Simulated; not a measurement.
Computed with an electronic-structure code on PBE0-D4/def2-TZVP structures; ΔE is electronic, products minus reactants. CBS: MP2 limit from def2 TZ/QZ plus the TZ coupled-cluster correction, frozen cores. This one scheme is used for every species. Functionals use def2-TZVPP. Each species was taken in one conformer, which may not be the lowest.

`C=CCCC` + CH₃NH₂ → `CCCNC` + `C=C`  (substitution at a C–C bond)

Q: Is it downhill or uphill in electronic energy at CCSD(T)/CBS, and by how much? (Best estimate.)

A: the program gave: Uphill: ΔE = +33.4 kJ/mol.

Q: What do these levels give: LDA (SPW92), BHLYP-D4, ωB97X-V, BHLYP, CCSD/def2-SVP, MP2/def2-TZVPP? (An estimate is asked.)

A: The calculation gave: LDA (SPW92) 29.9, BHLYP-D4 31.5, ωB97X-V 30.5, BHLYP 33.7, CCSD/def2-SVP 24.3, MP2/def2-TZVPP 34.6 kJ/mol.

Largest T1 diagnostic among the species: 0.011.

Leaving LDA and LC-ωPBE aside and taking each functional with its dispersion term where it has one, the values, not all of them listed here, spread over 5.8 kJ/mol, from BLYP-D4 to PBE-QIDH. LDA lies −5.2 kJ/mol from PBE without D4. At CCSD(T), def2-SVP lies −9.5 kJ/mol from the extrapolated value and def2-TZVPP −1.8 kJ/mol.

Wall times of runs on species here (6 to 16 atoms): BLYP-D4/def2-TZVPP single point (4 runs), 0.5 to 11 s each; PBE0-D4/def2-TZVP vibrational analysis (3 runs), 12 s to 2.6 min each. They ran on 2 to 4 threads of AMD EPYC 7R13 or Intel Xeon Platinum 8581C (where recorded). Some hosts were shared, and the program was a development build.
